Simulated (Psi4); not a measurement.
# C3H2N (SMILES C#CC=[N]): USVWN5/aug-cc-pVDZ

What is the vertical electron affinity of C3H2N at USVWN5/aug-cc-pVDZ? 

The calculation is run with Psi4 1.11.

1 further run of the same task is left out (set aside as unsound or not needed).

## Step 1: Starting point

C3H2N: 6 atoms, total charge 0, spin state doublet. As SMILES, `C#CC=[N]`. Geometry: relaxed at GFN2-xTB.

Bond lengths: C1–C2 1.200 Å, C2–C3 1.424 Å, C3–N4 1.226 Å, C1–H5 1.050 Å, C3–H6 1.105 Å. Angles: C1–C2–C3 179.0°, C2–C3–N4 128.6°, C2–C1–H5 179.3°, C2–C3–H6 111.3°, N4–C3–H6 120.1°.

## Step 2: A single-point energy at USVWN5/aug-cc-pVDZ

Input file job.in:

```
memory 1600 mb

molecule m {
  0 2
  C      1.037570    -0.555660    -0.979260
  C      0.219620    -0.118800    -0.217820
  C     -0.744390     0.382350     0.702250
  N     -1.463420    -0.243910     1.472710
  H      1.746480    -0.949390    -1.646080
  H     -0.795850     1.485420     0.668190
  symmetry c1
  no_reorient
  no_com
}

set basis aug-cc-pVDZ
set reference uks
set puream true
set e_convergence 1e-09
set d_convergence 1e-08
set scf_type pk
set dft_radial_points 99
set dft_spherical_points 590
set maxiter 200

energy_value, wavefunction = energy("scf", dft_functional={"name": "SVWN5", "x_functionals": {"LDA_X": {}}, "c_functionals": {"LDA_C_VWN": {}}}, return_wfn=True)
```

Launch:

```
$ psi4 -n 1 job.in job.out
```

job.out:

```text
Psi4 1.11 release

   => Loading Basis Set <=

    Name: AUG-CC-PVDZ
    Role: ORBITAL
    Keyword: BASIS

         ---------------------------------------------------------
                                   SCF
                              UKS Reference
                        1 Threads,   1525 MiB Core
         ---------------------------------------------------------

  ==> Geometry <==

    Molecular point group: c1
    Full point group: C1

    Geometry (in Angstrom), charge = 0, multiplicity = 2:

       Center              X                  Y                   Z               Mass
    ------------   -----------------  -----------------  -----------------  -----------------
         C            1.037570000000    -0.555660000000    -0.979260000000    12.000000000000
         C            0.219620000000    -0.118800000000    -0.217820000000    12.000000000000
         C           -0.744390000000     0.382350000000     0.702250000000    12.000000000000
         N           -1.463420000000    -0.243910000000     1.472710000000    14.003074004430
         H            1.746480000000    -0.949390000000    -1.646080000000     1.007825032230
         H           -0.795850000000     1.485420000000     0.668190000000     1.007825032230

  Running in c1 symmetry.

  Rotational constants: A =      2.03420  B =      0.15799  C =      0.14660 [cm^-1]
  Rotational constants: A =  60983.87235  B =   4736.35726  C =   4395.07176 [MHz]
  Nuclear repulsion =   83.731757509913436

  Charge       = 0
  Multiplicity = 2
  Electrons    = 27
  Nalpha       = 14
  Nbeta        = 13

  ==> Algorithm <==

  SCF Algorithm Type is PK.
  DIIS enabled.
  MOM disabled.
  Fractional occupation disabled.
  Guess Type is SAD.
  Energy threshold   = 1.00e-09
  Density threshold  = 1.00e-08
  Integral threshold = 1.00e-12

  ==> Primary Basis <==

  Basis Set: AUG-CC-PVDZ
    Blend: AUG-CC-PVDZ
    Number of shells: 46
    Number of basis functions: 110
    Number of Cartesian functions: 118
    Spherical Harmonics?: true
    Max angular momentum: 2

  ==> DFT Potential <==

   => LibXC <=

    Version 7.1.2

   => Composite Functional: SVWN5 <=

    Slater exchange
    Vosko, Wilk & Nusair (VWN5)

    Deriv               =              1
    GGA                 =          FALSE
    Meta                =          FALSE

    Exchange Hybrid     =          FALSE
    MP2 Hybrid          =          FALSE

   => Exchange Functionals <=

    1.0000         XC_LDA_X

   => Correlation Functionals <=

    1.0000     XC_LDA_C_VWN

   => LibXC Density Thresholds  <==

    XC_LDA_C_VWN:  1.00E-15
    XC_LDA_X:  1.00E-15

   => Molecular Quadrature <=

    Radial Scheme          =       TREUTLER
    Pruning Scheme         =           NONE
    Nuclear Scheme         =       TREUTLER

    Blocking Scheme        =         OCTREE
    BS radius alpha        =              1
    Pruning alpha          =              1
    Radial Points          =             99
    Spherical Points       =            590
    Total Points           =         339119
    Total Blocks           =           2513
    Max Points             =            256
    Max Functions          =            110
    Weights Tolerance      =       1.00E-15

  ==> Integral Setup <==

  Using in-core PK algorithm.
   Calculation information:
      Number of atoms:                   6
      Number of AO shells:              46
      Number of primitives:            114
      Number of atomic orbitals:       118
      Number of basis functions:       110

      Integral cutoff                 1.00e-12
      Number of threads:                 1

  Performing in-core PK
  Using 37277130 doubles for integral storage.
  We computed 580612 shell quartets total.
  Whereas there are 584821 unique shell quartets.

  ==> DiskJK: Disk-Based J/K Matrices <==

    J tasked:                  Yes
    K tasked:                   No
    wK tasked:                  No
    Memory [MiB]:             1117
    Schwarz Cutoff:          1E-12

  Cached 10.0% of DFT collocation blocks in 0.025 [GiB].

  Minimum eigenvalue in the overlap matrix is 2.4097651506E-05.
  Reciprocal condition number of the overlap matrix is 2.8686357021E-06.
    Using symmetric orthogonalization.

  ==> Pre-Iterations <==

  SCF Guess: Superposition of Atomic Densities via on-the-fly atomic UHF (no occupation information).

   -------------------------
    Irrep   Nso     Nmo
   -------------------------
     A        110     110
   -------------------------
    Total     110     110
   -------------------------

  ==> Iterations <==

                        Total Energy        Delta E     RMS |[F,P]|

   @UKS iter SAD:  -167.95663923008428   -1.67957e+02   0.00000e+00
   @UKS iter   1:  -168.24652496519161   -2.89886e-01   6.90941e-03 DIIS/ADIIS
   @UKS iter   2:  -167.95263739642269    2.93888e-01   9.33090e-03 DIIS/ADIIS
   @UKS iter   3:  -168.55933499543514   -6.06698e-01   2.90537e-03 DIIS/ADIIS
   @UKS iter   4:  -168.59624608927155   -3.69111e-02   1.57227e-03 DIIS/ADIIS
   @UKS iter   5:  -168.60880915128928   -1.25631e-02   5.28378e-04 DIIS/ADIIS
   @UKS iter   6:  -168.61031695476026   -1.50780e-03   2.60536e-04 DIIS/ADIIS
   @UKS iter   7:  -168.61076723471052   -4.50280e-04   6.51985e-05 DIIS
   @UKS iter   8:  -168.61079268795402   -2.54532e-05   1.13793e-05 DIIS
   @UKS iter   9:  -168.61079399659249   -1.30864e-06   4.46559e-06 DIIS
   @UKS iter  10:  -168.61079428201799   -2.85426e-07   1.11065e-06 DIIS
   @UKS iter  11:  -168.61079430662562   -2.46076e-08   3.19175e-07 DIIS
   @UKS iter  12:  -168.61079430781473   -1.18911e-09   8.00983e-08 DIIS
   @UKS iter  13:  -168.61079430794439   -1.29660e-10   2.86870e-08 DIIS
   @UKS iter  14:  -168.61079430795999   -1.56035e-11   6.34156e-09 DIIS
  Energy and wave function converged.

  ==> Post-Iterations <==

   Electrons on quadrature grid:
      Nalpha   =   14.0000000649 ; deviation = 6.491e-08
      Nbeta    =   13.0000000374 ; deviation = 3.742e-08
      Ntotal   =   27.0000001023 ; deviation = 1.023e-07

   @Spin Contamination Metric:   8.049173722E-03
   @S^2 Expected:                7.500000000E-01
   @S^2 Observed:                7.580491737E-01
   @S   Expected:                5.000000000E-01
   @S   Observed:                5.000000000E-01

    Orbital Energies [Eh]
    ---------------------

    Alpha Occupied:

       1A    -13.917034     2A     -9.860590     3A     -9.828859
       4A     -9.819930     5A     -0.869381     6A     -0.718746
       7A     -0.611411     8A     -0.506037     9A     -0.476237
      10A     -0.371094    11A     -0.358238    12A     -0.286162
      13A     -0.282643    14A     -0.238773

    Alpha Virtual:

      15A     -0.107603    16A     -0.038818    17A     -0.011841
      18A      0.004338    19A      0.021869    20A      0.030042
      21A      0.038906    22A      0.053291    23A      0.072121
      24A      0.081444    25A      0.083075    26A      0.088881
      27A      0.099690    28A      0.116759    29A      0.124293
      30A      0.132483    31A      0.144019    32A      0.160823
      33A      0.175044    34A      0.196256    35A      0.202720
      36A      0.232165    37A      0.244368    38A      0.247946
      39A      0.249862    40A      0.290352    41A      0.294395
      42A      0.314135    43A      0.318371    44A      0.349991
      45A      0.381482    46A      0.414605    47A      0.420524
      48A      0.429065    49A      0.457641    50A      0.471425
      51A      0.488090    52A      0.499721    53A      0.530047
      54A      0.540346    55A      0.550723    56A      0.567402
      57A      0.578591    58A      0.591145    59A      0.613470
      60A      0.617022    61A      0.634540    62A      0.647313
      63A      0.688736    64A      0.714671    65A      0.718109
      66A      0.728135    67A      0.769867    68A      0.857311
      69A      0.888684    70A      0.906497    71A      0.955504
      72A      0.991126    73A      1.032971    74A      1.035887
      75A      1.114113    76A      1.179000    77A      1.205073
      78A      1.234803    79A      1.269997    80A      1.330097
      81A      1.361328    82A      1.374600    83A      1.390352
      84A      1.398153    85A      1.433560    86A      1.450371
      87A      1.539584    88A      1.556174    89A      1.575615
      90A      1.633596    91A      1.667282    92A      1.794488
      93A      1.812183    94A      1.822639    95A      1.873940
      96A      1.998384    97A      2.113197    98A      2.167548
      99A      2.182672   100A      2.219955   101A      2.249789
     102A      2.280438   103A      2.340939   104A      2.490474
     105A      2.510189   106A      2.669956   107A      2.819960
     108A      2.965211   109A      3.153659   110A      3.693047

    Beta Occupied:

       1A    -13.897571     2A     -9.862417     3A     -9.826452
       4A     -9.820387     5A     -0.843716     6A     -0.714798
       7A     -0.602259     8A     -0.501890     9A     -0.463221
      10A     -0.362719    11A     -0.332446    12A     -0.282692
      13A     -0.275383

    Beta Virtual:

      14A     -0.174053    15A     -0.097347    16A     -0.035278
      17A     -0.010890    18A      0.005444    19A      0.024571
      20A      0.032073    21A      0.040580    22A      0.053152
      23A      0.074195    24A      0.081949    25A      0.083544
      26A      0.089417    27A      0.101018    28A      0.120978
      29A      0.126419    30A      0.133188    31A      0.148431
      32A      0.162201    33A      0.176898    34A      0.200208
      35A      0.206102    36A      0.236826    37A      0.247404
      38A      0.249742    39A      0.255098    40A      0.295105
      41A      0.296534    42A      0.314322    43A      0.320332
      44A      0.352129    45A      0.384178    46A      0.420826
      47A      0.424565    48A      0.435480    49A      0.460490
      50A      0.483695    51A      0.495069    52A      0.505985
      53A      0.534354    54A      0.542010    55A      0.556648
      56A      0.567916    57A      0.584055    58A      0.593167
      59A      0.616708    60A      0.617848    61A      0.642126
      62A      0.649160    63A      0.701027    64A      0.722806
      65A      0.724521    66A      0.739409    67A      0.779886
      68A      0.865943    69A      0.892337    70A      0.913627
      71A      0.959537    72A      0.996419    73A      1.033798
      74A      1.041646    75A      1.118706    76A      1.188941
      77A      1.216925    78A      1.240314    79A      1.271225
      80A      1.335064    81A      1.366104    82A      1.388309
      83A      1.392415    84A      1.413236    85A      1.450205
      86A      1.456746    87A      1.540591    88A      1.560112
      89A      1.578596    90A      1.639583    91A      1.673379
      92A      1.802020    93A      1.819870    94A      1.831366
      95A      1.893188    96A      2.014891    97A      2.120729
      98A      2.205254    99A      2.221881   100A      2.236025
     101A      2.257494   102A      2.288810   103A      2.358123
     104A      2.500939   105A      2.525617   106A      2.692307
     107A      2.844075   108A      2.985705   109A      3.159038
     110A      3.693691

    Final Occupation by Irrep:
              A
    DOCC [    13 ]
    SOCC [     1 ]
    NA   [    14 ]
    NB   [    13 ]

  @UKS Final Energy:  -168.61079430795999

   => Energetics <=

    Nuclear Repulsion Energy =             83.7317575099134359
    One-Electron Energy =                -393.5588559915182714
    Two-Electron Energy =                 163.4520612700177367
    DFT Exchange-Correlation Energy =     -22.2357570963729145
    Empirical Dispersion Energy =           0.0000000000000000
    VV10 Nonlocal Energy =                  0.0000000000000000
    Total Energy =                       -168.6107943079599920

  UHF NO Occupations:
  HONO-2 :   12  A 1.9996246
  HONO-1 :   13  A 1.9969792
  HONO-0 :   14  A 1.0000000
  LUNO+0 :   15  A 0.0030208
  LUNO+1 :   16  A 0.0003754
  LUNO+2 :   17  A 0.0003182
  LUNO+3 :   18  A 0.0001614

Computation Completed

Properties will be evaluated at   0.000000,   0.000000,   0.000000 [a0]

Properties computed using the SCF density matrix

 Multipole Moments:

 ------------------------------------------------------------------------------------
     Multipole            Electronic (a.u.)      Nuclear  (a.u.)        Total (a.u.)
 ------------------------------------------------------------------------------------

 L = 1.  Multiply by 2.5417464519 to convert [e a0] to [Debye]
 Dipole X            :         12.4256252          -11.7475014            0.6781238
 Dipole Y            :          5.9574633           -5.5255592            0.4319041
 Dipole Z            :        -12.7294422           12.0226266           -0.7068156
 Magnitude           :                                                    1.0705052

 ------------------------------------------------------------------------------------

	total time  =         32 seconds =       0.53 minutes

    Psi4 run time: 0:00:32.25
```

Run time: 34 s. Hardware: 1 thread of Intel Xeon Platinum 8488C (Sapphire Rapids), shared host; peak memory 0.55 GiB.

(Part 1 of 2 ends here.)
